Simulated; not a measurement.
BCSi⁺, triplet: the ladder up to UCCSDT(Q)

Geometry: that of the BCSi, doublet, kept fixed.

```xyz
3

B     0.0000    0.0000   -1.4721
C     0.0000    0.0000   -0.1021
Si    0.0000    0.0000    1.5743
```

Basis cc-pVTZ. Only valence electrons are correlated (noble-gas cores frozen), which leaves 10 electrons in 87 orbitals. R marks a restricted (for open shells ROHF) determinant, U an unrestricted one. Active spaces: valence = (10e, 12o) chosen from the atoms' valence shells.

Full CI isn't at hand for all of this; UCCSDT(Q) serves as the reference, and is uncertain by about the last step of the cluster series. The frozen core follows each run's orbitals, which can shift R against U totals by a few meV.

- UHF ⟨S²⟩: 2.035
- T1 diagnostic (RCCSD): 0.0243
- largest doubles amplitude (RCCSD): 0.065
- T1 diagnostic (UCCSD): 0.0225

```csv
level,E − E(UCCSDT(Q)) (kJ/mol),share of correlation (%),wall time
RHF,747.6,0.00,–
UHF,737.0,1.42,–
RMP2,122.0,83.68,–
UMP2,123.6,83.47,–
RCCSD,44.9,94.00,–
UCCSD,44.5,94.05,–
RCCSD(T),7.1,99.04,15 s (H100)
UCCSD(T),7.3,99.03,8.5 s (H100)
BCCD(T),7.0,99.07,10 s (H100)
RCCSDT,2.8,99.62,–
UCCSDT,2.8,99.63,–
RCCSDT(Q),0.3,99.96,45 s (H100)
CASSCF (valence space),429.8,42.52,–
NEVPT2 (valence space),97.0,87.03,40 s (H100)
```

The correlation energy at UCCSDT(Q), counted from RHF, is -7.749 eV. That run took 58 s on 2 threads of AMD EPYC 7R13 with a shared H100 80 GB, shared host.

Times hold each run's SCF and search for its determinant on a shared host, so for small cases they say little of a method's own cost.

Natural occupations of CASSCF (valence space) about the gap: 1.981 1.970 1.926 1.920 0.999 0.989 0.072 0.051 0.032 0.023; effectively unpaired electrons, Σ n²(2−n)², 2.09.
